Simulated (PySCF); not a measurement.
C₂H₆OS, charge -1, doublet, at the geometry of the source list (a state made from the parent by changing its charge; the spin is typed, not shown lowest) (in this run its highest filled SCF level lies above zero, so its values depend strongly on the basis, on diffuse functions most of all). Base run: B3LYP/6-31G (PySCF).

The PySCF input:
```python
from pyscf import gto, scf, dft, solvent

mol = gto.Mole()
mol.atom = '''
    C    -1.28840000    0.15050000   -0.46810000
    S    -0.07470000   -1.06110000    0.22790000
    C     1.37190000    0.08840000    0.10840000
    O    -0.38500000   -1.16370000    1.65270000
    H    -2.26630000   -0.31910000   -0.44850000
    H    -1.00550000    0.37880000   -1.48890000
    H    -1.30080000    1.04440000    0.14530000
    H     1.15880000    0.99750000    0.65890000
    H     2.22580000   -0.41520000    0.54970000
    H     1.56420000    0.29940000   -0.93740000
'''
mol.basis = '6-31g'
mol.charge = -1
mol.spin = 1
mol.verbose = 3
mol.build()

mf = dft.UKS(mol)
mf.xc = 'b3lyp'
mf.kernel()
```

The base run was repeated with changes; each row names its change, and settings that it needs were set with it.

```json
[
 {"change": "base", "ΔE vs base (kJ/mol)": "0.00"},
 {"change": "model = IEF-PCM; solvent = chloroform", "ΔE vs base (kJ/mol)": "-207.8"},
 {"change": "model = COSMO; solvent = methanol", "ΔE vs base (kJ/mol)": "-257.3"},
 {"change": "model = IEF-PCM; solvent = methanol; r_probe = 0.5", "ΔE vs base (kJ/mol)": "-215.7"},
 {"change": "model = IEF-PCM; solvent = methanol; lebedev_order = 11", "ΔE vs base (kJ/mol)": "-257.0"},
 {"change": "model = IEF-PCM; solvent = tetrahydrofuran", "ΔE vs base (kJ/mol)": "-230.1"},
 {"change": "model = IEF-PCM; solvent = methanol", "ΔE vs base (kJ/mol)": "-260.9"},
 {"change": "model = IEF-PCM; solvent = methanol; vdw_scale = 1.4", "ΔE vs base (kJ/mol)": "-230.5"},
 {"change": "model = IEF-PCM; solvent = methanol; vdw_scale = 1.1", "ΔE vs base (kJ/mol)": "-277.0"},
 {"change": "model = IEF-PCM; solvent = methanol; lebedev_order = 41", "ΔE vs base (kJ/mol)": "-261.2"},
 {"change": "model = IEF-PCM; solvent = water", "ΔE vs base (kJ/mol)": "-266.3"},
 {"change": "model = IEF-PCM; solvent = n-hexane", "ΔE vs base (kJ/mol)": "-120.3"}
]
```

The base is the gas phase, so ΔE is the electrostatic part of solvation at a fixed geometry, without cavity and dispersion terms.

Open shells are given as the SCF converged; they aren't shown to be the lowest states, and a large step between rows can be another state.

The gas-phase anion may not be bound at this level, which the solvent then changes.
